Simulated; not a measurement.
Redistribution: C5H10O + C4H11N → C4H9NO + C5H12

Species: C5H10O (2-pentanone) `CCCC(C)=O`, singlet; C4H11N (butylamine) `CCCCN`, singlet; C4H9NO `CCCC(N)=O`, singlet; C5H12 (pentane) `CCCCC`, singlet. The partners trade CH3 for NH2; both sit on C, so the bond types are kept.

Shapes, held fixed at every level: PBE0-D4/def2-TZVP. Flexible molecules stand in one conformer, not always the lowest. Programs: an electronic-structure code. Electronic energies: no zero-point or thermal term.

```json
{"level": "HF/def2-TZVPP", "kind": "Hartree–Fock", "ΔE (kJ/mol)": "-85.8", "less CCSD(T)/CBS estimate": "-8.8"}
{"level": "PBE-D4/def2-TZVPP", "kind": "GGA", "ΔE (kJ/mol)": "-86.4", "less CCSD(T)/CBS estimate": "-9.4"}
{"level": "r2SCAN-D4/def2-TZVPP", "kind": "meta-GGA", "ΔE (kJ/mol)": "-89.4", "less CCSD(T)/CBS estimate": "-12.4"}
{"level": "B3LYP-D4/def2-TZVPP", "kind": "global hybrid", "ΔE (kJ/mol)": "-83.1", "less CCSD(T)/CBS estimate": "-6.1"}
{"level": "PBE0-D4/def2-TZVPP", "kind": "global hybrid", "ΔE (kJ/mol)": "-86.5", "less CCSD(T)/CBS estimate": "-9.5"}
{"level": "wB97M-V/def2-TZVPP", "kind": "range-separated hybrid", "ΔE (kJ/mol)": "-81.0", "less CCSD(T)/CBS estimate": "-4.0"}
{"level": "CCSD(T)/def2-TZVPP", "kind": "coupled cluster or CI", "ΔE (kJ/mol)": "-76.5", "less CCSD(T)/CBS estimate": "+0.5"}
{"level": "CCSD(T)/CBS estimate", "kind": "coupled cluster or CI", "ΔE (kJ/mol)": "-77.0", "less CCSD(T)/CBS estimate": "0.0"}
```

The highest level, CCSD(T)/CBS estimate, gives ΔE = -77.0 kJ/mol; the levels span -89.4 to -76.5. The column of differences is taken from that level and isn't an error. No measured value is set beside it here. The CBS estimate extrapolates MP2 from def2-TZVPP and def2-QZVPP and adds CCSD(T) − MP2 in the triple-zeta set, cores frozen.

Time and hardware: 25 of the runs behind this (inputs of 15 to 17 atoms) needed 1.8 s to 4.1 min of wall time each (median 5.5 s), on 2 to 4 threads of AMD EPYC 7R13 or Intel Xeon 6975P-C, plus one NVIDIA H100 GPU for 19 of the runs. The hosts and some GPUs were shared with other jobs. The program was a development build.
